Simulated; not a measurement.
Results of PBE-D4 (plane waves, PAW) for litharge SnO.

Settings: plane-wave cutoff 520 eV, 10×10×8 k mesh (along the axes of the cell as run), Fermi–Dirac smearing 0.01 eV, scalar-relativistic PAW data made under PBE.

Properties against volume:

Shape and atoms are relaxed at each volume.

| V (Å³/atom) | P (GPa) | c (Å) | a (Å) |
|---|---|---|---|
| 16.715 | 1.67 | 4.604 | 3.811 |
| 17.063 | 0.79 | 4.668 | 3.824 |
| 17.411 | 0.00 | 4.738 | 3.834 |
| 17.759 | -0.60 | 4.806 | 3.844 |
| 18.108 | -1.14 | 4.880 | 3.853 |

Note: this level leaves the solid without a gap at its equilibrium volume and below, although one is measured; at the two larger volumes a small gap opens on the k mesh; the PBE-D4 runs warned that an interatomic distance lies near a switch of the dispersion term, which can move the cell.
